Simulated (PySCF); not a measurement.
**CH3O (SMILES C[O]) at UPBE0/STO-3G**

What is the energy change on altering one bond length of CH3O at UPBE0/STO-3G? 

Program for the calculation: PySCF 2.14.0.

12 further runs of the same task are left out: 5 that didn't finish, 7 set aside as unsound or not needed.

## 1. Starting point

The species is CH3O (5 atoms), meant as a doublet with charge 0. As SMILES, `C[O]`. The coordinates come from a PBE0-D4/def2-TZVP relaxation.

Bond lengths: C1–O2 1.355 Å, C1–H3 1.108 Å, C1–H4 1.100 Å, C1–H5 1.100 Å. Angles: O2–C1–H3 105.3°, O2–C1–H4 113.5°, O2–C1–H5 113.5°, H3–C1–H4 106.2°, H3–C1–H5 106.2°, H4–C1–H5 111.5°.

## 2. The energy at UPBE0/STO-3G

job.py

```python
# C[O]
from pyscf import gto, dft

mol = gto.M(
    atom='''
C     -0.000567     0.098077     0.026078
O      1.854010    -1.593606    -0.479990
H     -1.792783    -0.960359    -0.204279
H     -0.078613     1.671463    -1.329989
H      0.017952     0.784614     1.988181
''',
    verbose=4,
    spin=1,
    max_memory=1860,
    basis='sto-3g',
    unit='bohr',
)

mf = dft.UKS(mol)
mf.xc = 'pbe0'
mf.grids.level = 5
mf.conv_tol = 1e-10
mf.kernel()
if not mf.converged:
    mf = mf.newton().run(mf.mo_coeff, mf.mo_occ)

e_final = mf.e_tot
print('Final energy', e_final)
```

Launch:

```
$ OMP_NUM_THREADS=1 python job.py
```

Standard output:

```text
PySCF version 2.14.0

[... 110 lines left out ...]
converged SCF energy = -113.418308798537  <S^2> = 0.75179079  2S+1 = 2.00179
Final energy -113.4183087985369
```

It took 3.3 s on 1 thread of Arm Neoverse V2, shared host; peak memory 0.18 GiB.

## 3. The distorted shape

job.py

```python
from pyscf import gto, dft

mol = gto.M(
    atom='''
C    0.049261  -0.947236   0.874934
O    1.030661  -1.842436   0.607134
H   -0.899139  -1.507336   0.753034
H   -0.041600   0.884500  -0.703800
H    0.059061  -0.583936   1.913234
''',
    spin=1,
    verbose=3,
    max_memory=1860,
    basis='sto-3g',
)

calc0 = dft.UKS(mol)
calc0.xc = 'pbe0'
calc0.conv_tol = 1e-10
calc0.grids.level = 5
calc0.kernel()
if not calc0.converged:
    calc0 = calc0.newton().run(calc0.mo_coeff, calc0.mo_occ)

e_tot = calc0.e_tot
print('E = %.10f Eh' % e_tot)
```

Launch:

```
$ OMP_NUM_THREADS=1 python job.py
```

Standard output:

```text
WARN: HOMO -0.167872155138183 >= LUMO -0.167872155138182

converged SCF energy = -113.258722789381  <S^2> = 0.95323614  2S+1 = 2.1938424
E = -113.2587227894 Eh
```

Wall time 4.8 s (1 thread of Arm Neoverse V2, shared host); peak memory 0.18 GiB.

## 4. Results

Level: UPBE0/STO-3G.

```
                                                         quantity          value
                                        first shape: total energy  -113.41831 Eh
                                       first shape: dipole moment         1.24 D
                  first shape: HOMO energy (highest over α and β)       -3.87 eV
                   first shape: LUMO energy (lowest over α and β)        1.08 eV
                                                first shape: ⟨S²⟩          0.752
                                    distorted shape: total energy  -113.25872 Eh
                                   distorted shape: dipole moment         1.18 D
              distorted shape: HOMO energy (highest over α and β)       -4.17 eV
               distorted shape: LUMO energy (lowest over α and β)        0.62 eV
                                            distorted shape: ⟨S²⟩          0.953
energy change with the C1–H4 bond stretched from 1.100 to 2.420 Å       4.343 eV
```

**Reading.** With the C1–H4 bond stretched from 1.100 to 2.420 Å the energy rises by 4.34 eV (419 kJ/mol). The first shape isn't relaxed at this level, so the change isn't measured from a minimum. The minimal basis adds a large error of its own. ⟨S²⟩ (distorted shape) is 0.95 where a pure doublet has 0.75: the reference is spin-contaminated. Mulliken charges (distorted shape) run from -0.11 on O2 to +0.08 on H5; they depend strongly on the basis.
